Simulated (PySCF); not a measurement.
Molecule: SMILES CC(=S)OCF, C₃H₅FOS.

Cartesian coordinates in Å; atom numbers follow the order of the lines, from 1:
```xyz
11

C    -1.833   -0.013    0.171
C    -0.438   -0.356   -0.221
S    -0.061   -1.526   -1.278
O     0.466    0.405    0.431
C     1.813    0.280    0.131
F     2.125    1.067   -0.937
H    -1.953   -0.125    1.247
H    -2.536   -0.657   -0.348
H    -2.037    1.029   -0.076
H     2.082   -0.753   -0.137
H     2.378    0.654    0.991
```

Frames of a GFN2-xTB Langevin trajectory at 400 K; GIAO PBE0/pcSseg-1 shieldings in PySCF 2.14.0 with density-fitted response routines, gas phase, non-relativistic; equivalent atoms averaged within each frame.

References, each an isolated molecule treated in the same way: TMS for $^{13}$C (186.93 ppm) and $^{1}$H (31.72 ppm); $^{33}$S (503.73 ppm) vs CS2; H2O for $^{17}$O (336.08 ppm); $^{19}$F (170.95 ppm) vs CFCl3. The references are static minima.

Problem. How do the shifts (ppm) fluctuate along the trajectory?

Solution. 
| time (fs) | C2 | C5 | C1 | S3 | O4 | F6 | H10/H11 | H7/H8/H9 |
| --- | --- | --- | --- | --- | --- | --- | --- | --- |
| optimised geometry | 231.8 | 98.7 | 36.8 | 470 | 292.2 | -176.4 | 6.56 | 2.86 |
| 250 | 227.8 | 93.4 | 36.1 | 470 | 283.7 | -181.6 | 5.99 | 2.71 |
| 425 | 258.2 | 95.9 | 32.8 | 694 | 314.3 | -186.2 | 6.22 | 2.03 |
| 625 | 252.1 | 107.6 | 38.7 | 595 | 330.0 | -187.5 | 6.73 | 3.73 |
| 800 | 219.0 | 111.7 | 28.1 | 506 | 302.2 | -181.1 | 7.09 | 2.47 |
| 1000 | 220.7 | 114.7 | 36.3 | 484 | 296.2 | -187.9 | 7.24 | 2.90 |
| mean of frames | 235.6 | 104.7 | 34.4 | 550 | 305.3 | -184.8 | 6.65 | 2.77 |
| standard deviation | 18.3 | 9.5 | 4.1 | 94 | 17.7 | 3.3 | 0.54 | 0.63 |

5 frames give an uncertainty of the mean of about the standard deviation over 2.2 at best, since frames this close in time may not be independent; classical motion lacks zero-point vibration, and the reference would need the same averaging.

Timing: 6 timed runs behind this (PBE0/pcSseg-1 NMR shielding; inputs of 11 atoms) took 9.2 to 13 s of wall time each (median 9.5 s), on one thread of Arm Neoverse V2 (where recorded). Some hosts were shared with other jobs.
